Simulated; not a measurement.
Results of LDA (plane waves, PAW) for antifluorite Na2Se.

Numerical settings: plane-wave cutoff 500 eV, 10×10×10 k mesh, Fermi–Dirac smearing 0.05 eV, scalar-relativistic PAW data made under PBE.

Cell (relaxed at this level):

Space group Fm-3m (No. 225); a = b = c = 6.6444 Å, α = β = γ = 90.00°

```tsv
atom	site	symmetry	x	y	z
Na	8c	-43m	0.2500	0.2500	0.2500
Se	4a	m-3m	0.0000	0.0000	0.0000
```
(The calculation used a cell of 3 atoms; values per cell refer to that cell.)

### Question
What does this level give for the band gap?

### Answer

- band gap: 2.03 eV (on the SCF k mesh)

Note: the volume lies 7 % below that of the published cell.

Spin–orbit coupling is not included.

Computed values are for the static lattice.
